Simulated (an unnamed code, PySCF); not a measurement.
Species: C₃H₆O, charge 0, singlet. C3H6O (SMILES CC(C)=O).
B3LYP-D3(BJ)/def2-TZVP minimum from the unnamed code:
```xyz
10

O      0.0064     0.0008     1.3943
C      0.0009     0.0001     0.1856
C     -0.0052     1.2854    -0.6124
C     -0.0004    -1.2861    -0.6109
H      0.0027     2.1413     0.0581
H     -0.0022    -2.1412     0.0607
H     -0.8899     1.3263    -1.2530
H      0.8653     1.3241    -1.2721
H      0.8783    -1.3278    -1.2596
H     -0.8769    -1.3256    -1.2626
```

Quantity: enthalpy of formation at 298 K (by atomisation, with ideal-gas terms from PySCF's Hessian at B3LYP-D3(BJ)/def2-TZVP and the atoms' measured values of the G2/97 table; no spin-orbit terms), in kcal/mol. Open shells are spin-unrestricted; no spin-orbit coupling. CBS(X,Y): correlation extrapolated as X^-3, Hartree-Fock from the larger set. A bracket is a step between two methods taken in the basis named. Functionals run without relativity, which enters their misses. '+ core + X2C': CCSD(T) terms for core correlation (cc-pwCVTZ) and scalar relativity (cc-pVTZ-DK). For partners of very few electrons the exact lower level stands in for a higher one.

Measured: -51.6 kcal/mol, -216.1 kJ/mol (Active Thermochemical Tables 1.112 (ions: stationary electron), as tabulated in the package chemicals); atomic spin-orbit terms, which the calculations lack, would raise the computed values.

What does PBE/def2-TZVPD (unnamed code) give here, and how do the other levels compare?

PBE gives -72.0 kcal/mol, 20.4 kcal/mol below it. Errors of the others: B3LYP/def2-TZVPD (unnamed code) 5.5; PBE0/def2-TZVPD (unnamed code) -1.6; wB97M-V/def2-TZVPD (unnamed code) -0.9; CCSD(T)/CBS(cc-pVTZ,cc-pVQZ) + core + X2C (unnamed code) -0.9; CCSD(T)/CBS(cc-pVTZ,cc-pVQZ) + [CCSDT(Q) - CCSD(T)]/cc-pVDZ + core + X2C (unnamed code) -1.7 kcal/mol. Nearer than PBE: B3LYP/def2-TZVPD, PBE0/def2-TZVPD, wB97M-V/def2-TZVPD, CCSD(T)/CBS(cc-pVTZ,cc-pVQZ) + core + X2C, CCSD(T)/CBS(cc-pVTZ,cc-pVQZ) + [CCSDT(Q) - CCSD(T)]/cc-pVDZ + core + X2C.
